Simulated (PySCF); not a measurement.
C5H5N, SMILES `c1ccncc1`, neutral singlet in the gas phase. 

Cartesian coordinates (Å):
```xyz
11

C     -0.3214     1.1510     0.0448
C      1.0262     0.7875     0.0124
C      1.3472    -0.5731    -0.0397
N      0.4314    -1.5448    -0.0601
C     -0.8552    -1.1886    -0.0288
C     -1.2857     0.1414     0.0238
H     -0.6153     2.2031     0.0858
H      1.8166     1.5415     0.0270
H      2.3965    -0.8905    -0.0662
H     -1.5881    -2.0041    -0.0465
H     -2.3522     0.3765     0.0477
```
Charge 0, multiplicity 1.

All levels are single points at this geometry (B3LYP-D3(BJ)/def2-SVP); Pople sets use spherical d functions. Orbital energies aren't observables, and empty levels follow the basis.

B3LYP/6-31G* in PySCF gives HOMO (eV) = -6.83.

Question: Estimate the HOMO (eV) from each of these levels: PBE-D3(BJ)/def2-TZVP in PySCF; ωB97X-D3(BJ)/def2-TZVP in PySCF; PBE/6-31G* in PySCF; SVWN5/6-31G* in PySCF; HF/6-31G* in PySCF.

Answer: 
```csv
level,HOMO (eV)
PBE-D3(BJ)/def2-TZVP in PySCF,-5.84
ωB97X-D3(BJ)/def2-TZVP in PySCF,-9.83
PBE/6-31G* in PySCF,-5.51
SVWN5/6-31G* in PySCF,-5.57
HF/6-31G* in PySCF,-9.31
```
